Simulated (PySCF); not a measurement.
# C2HS (SMILES [CH]=C=S): UMP2/STO-3G

Aim: the vertical doublet–quartet gap of C2HS at UMP2/STO-3G, from 2 runs. 

The results are computed with PySCF 2.14.0.

7 further runs of the same task are left out: 1 that didn't finish, 6 set aside as unsound or not needed.

### 1 The structure to begin with

C2HS: 4 atoms, total charge 0, spin state doublet. As SMILES, `[CH]=C=S`. The shape is that of a GFN2-xTB optimisation.

Bond lengths: C1–C2 1.217 Å, C2–S3 1.627 Å, C1–H4 1.049 Å. Angles: C1–C2–S3 179.6°, C2–C1–H4 178.1°.

### 2 A single-point energy at UMP2/STO-3G

run.py

```python
from pyscf import gto, scf, mp

mol = gto.M(
    atom='''
C   -0.332660   0.586060  -0.336580
C    0.202990  -0.370140   0.193190
S    0.912210  -1.646090   0.911530
H   -0.782530   1.430180  -0.768140
''',
    max_memory=1860,
    verbose=3,
    basis='sto-3g',
    spin=1,
)

mf = scf.UHF(mol)
mf.conv_tol = 1e-10
mf.kernel()
if not mf.converged:
    mf = mf.newton().run(mf.mo_coeff, mf.mo_occ)

pt = mp.MP2(mf, frozen=7).run()
etot = pt.e_tot
print('Final energy', etot)
```

Command:

```console
OMP_NUM_THREADS=1 python run.py
```

Standard output:

```text
converged SCF energy = -468.460630685239  <S^2> = 1.0343883  2S+1 = 2.2666171
E(UMP2) = -468.587258127131  E_corr = -0.126627441892204
E(SCS-UMP2) = -468.587608105913  E_corr = -0.126977420673802
Final energy -468.58725812713107
```

Wall time 0.89 s (1 thread of Arm Neoverse V1, shared host); peak memory 0.12 GiB.

### 3 The quartet, same level

input.py

```python
from pyscf import gto, scf, mp

molecule = gto.M(
    atom=[
    ('C', (-0.332660, 0.586060, -0.336580)),
    ('C', (0.202990, -0.370140, 0.193190)),
    ('S', (0.912210, -1.646090, 0.911530)),
    ('H', (-0.782530, 1.430180, -0.768140)),
],
    spin=3,
    max_memory=1860,
    basis='sto-3g',
    verbose=3,
)

mf = scf.UHF(molecule)
mf.conv_tol = 1e-10
mf.kernel()
if not mf.converged:
    mf = mf.newton().run(mf.mo_coeff, mf.mo_occ)

pt = mp.MP2(mf, frozen=7).run()
energy = pt.e_tot
print('E = %.10f Eh' % energy)
```

Command:

```console
OMP_NUM_THREADS=1 python input.py
```

Standard output:

```text
WARN: HOMO 0.259732868794113 >= LUMO -0.163754690787349

converged SCF energy = -468.253933240449  <S^2> = 3.8973861  2S+1 = 4.0730264
E(UMP2) = -468.339740147712  E_corr = -0.0858069072630359
E(SCS-UMP2) = -468.340576214806  E_corr = -0.0866429743567955
E = -468.3397401477 Eh
```

Wall time 1 s (1 thread of Arm Neoverse V1, shared host); peak memory 0.12 GiB.

### 4 Summary of results

Level: UMP2/STO-3G, 7 core orbitals frozen.

```
                                                           quantity          value
                                              doublet: total energy  -468.58726 Eh
                      doublet: dipole moment (Hartree–Fock density)         0.23 D
doublet: HOMO energy (Hartree–Fock orbitals) (highest over α and β)       -5.98 eV
 doublet: LUMO energy (Hartree–Fock orbitals) (lowest over α and β)        4.75 eV
               doublet: correlation energy (7 core orbitals frozen)     -126.6 mEh
                         doublet: ⟨S²⟩ of the reference determinant          1.034
                                              quartet: total energy  -468.33974 Eh
                      quartet: dipole moment (Hartree–Fock density)         0.14 D
quartet: HOMO energy (Hartree–Fock orbitals) (highest over α and β)       -2.13 eV
 quartet: LUMO energy (Hartree–Fock orbitals) (lowest over α and β)        4.70 eV
               quartet: correlation energy (7 core orbitals frozen)      -85.8 mEh
                         quartet: ⟨S²⟩ of the reference determinant          3.897
                   vertical energy of the quartet above the doublet       6.735 eV
```

What this shows: At this shape the quartet lies 6.74 eV (155 kcal/mol) above the doublet. In a minimal basis such a difference can be off by several eV, whatever the method. ⟨S²⟩ (doublet) is 1.03 where a pure doublet has 0.75: the reference is spin-contaminated. ⟨S²⟩ (quartet) is 3.90 where a pure quartet has 3.75: the reference is spin-contaminated. Mulliken charges (quartet) of the mean-field density run from -0.25 on C2 to +0.23 on S3; they depend strongly on the basis.
